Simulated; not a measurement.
Input file for the program: R-CCSD(T)/aug-cc-pVDZ on H2O (SMILES O) with ghost functions, monomers drawn apart or pushed together.

Input:
```yaml
crystal:
  periodic: [false, false, false]
  atoms:
    - {symbol: O, position_ang: [0.29613357, -0.40781588, -0.45556961]}
    - {symbol: H, position_ang: [0.14804266, -0.30083152, 0.49153528]}
    - {symbol: H, position_ang: [0.36417934, 0.48595779, -0.80543527]}
basis:
  gaussian:
    orbitals: aug-cc-pVDZ
    ghost_atoms:
      - {symbol: C, position_ang: [-0.07377283, -0.07262907, 3.14551441]}
      - {symbol: O, position_ang: [-0.12381393, -0.07146034, 4.26742968]}
magnetization: {spin_polarized: false}
correlation: {method: ccsd_t, electrons: outside_noble_gas}
scf: {lower_state_search: off}
```

Problem. Give the final energy of this run.

Solution. -76.2741 hartree (reference determinant -76.0411, T1 diagnostic 0.012).
